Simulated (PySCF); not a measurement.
Gas-phase reaction: 2 Al(CH₃)₃ + C₄H₈ (1-butene) = 2 AlCH₃ + 2 C₄H₁₀ (n-butane)

Method: PySCF energies plus ideal-gas RRHO corrections (1 bar). † marks an energy on the PBE0/def2-TZVP geometry and frequencies; other levels use their own. MP2 freezes the core. 6-31G* has spherical d functions here. All species are closed-shell singlets. AlCH₃: computed as isolated molecules; such fragments, hydroxides, amides, oligomers or adducts are transient or little studied in the gas. MP2 isn't extrapolated to the basis-set limit.

```csv
level,"ΔH°(298 K), kJ"
HF/6-31G*,?
HF/def2-TZVP†,?
M06-2X/def2-TZVP†,227
MP2/def2-SVP†,190
MP2/def2-TZVPP†,?
PBE0/def2-SVP†,199
PBE0/def2-TZVP,218
r2SCAN/def2-TZVP†,266
LDA/def2-TZVP†,222
ωB97M-V/def2-TZVP†,?
```

Question: Fill in the missing entries.

Answer: 
- HF/6-31G*, ΔH°(298 K), kJ: 150
- HF/def2-TZVP†, ΔH°(298 K), kJ: 192
- MP2/def2-TZVPP†, ΔH°(298 K), kJ: 240
- ωB97M-V/def2-TZVP†, ΔH°(298 K), kJ: 225
